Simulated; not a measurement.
**Energy profile**

The step: C₃H₉N (CC(C)N) → C₃H₆ (C=CC) + NH₃; bonds formed: N1–H8; bonds broken: N1–C2, C5–H8 (atoms numbered as in the saddle structure below).

N1  (-1.302, 0.414, 0.357)
C2  (0.028, 0.081, -0.437)
H3  (-0.274, 0.111, -1.492)
C4  (0.448, -1.317, -0.041)
C5  (0.900, 1.168, 0.064)
H6  (1.876, 0.829, 0.411)
H7  (0.994, 2.023, -0.605)
H8  (-0.645, 1.082, 0.967)
H9  (-1.948, 0.974, -0.195)
H10  (-1.804, -0.362, 0.793)
H11  (0.725, -1.338, 1.017)
H12  (-0.327, -2.068, -0.220)
H13  (1.329, -1.598, -0.619)
(Å)

Electronic energies by CCSD(T) at an estimated basis limit (MP2 extrapolated from triple and quadruple zeta, plus CCSD(T) − MP2 in triple zeta), on PBE0-D4/def2-TZVP structures; C3H9N, singlet; no counterpoise correction. Basis: def2-TZVPP and def2-QZVPP; cores frozen in the correlated methods. Extrapolation: Hartree–Fock as exp(−7.88 √X), correlation as X^−2.97.

(1) Give the profile in eV, counted from the start structure. (Judge from chemistry; the value comes from the calculation.)

The T1 diagnostic stays at or below 0.013.

## Answers

(1) By the calculation:
| point | eV |
| --- | --- |
| start structure | 0.000 |
| saddle | 3.176 |
| end structure | 0.656 |
| separated: NH3 (N1, H8, H9, H10; singlet) + C3H6 (linked as [CH2][CH][CH3]; C2, H3, C4, C5, H6, H7, H11, H12, H13; singlet) | 0.752 |

For scale, one of the runs: CCSD(T)/def2-TZVPP, 250 basis functions, launched by `dft run in.yaml --threads 4 --pin off --events-out ev --progress --plain --max-ram 9574MiB`. Hardware: 4 CPU threads of an AMD EPYC 9R45, shared host. Wall time 32 s; peak host memory 5.6 GiB.
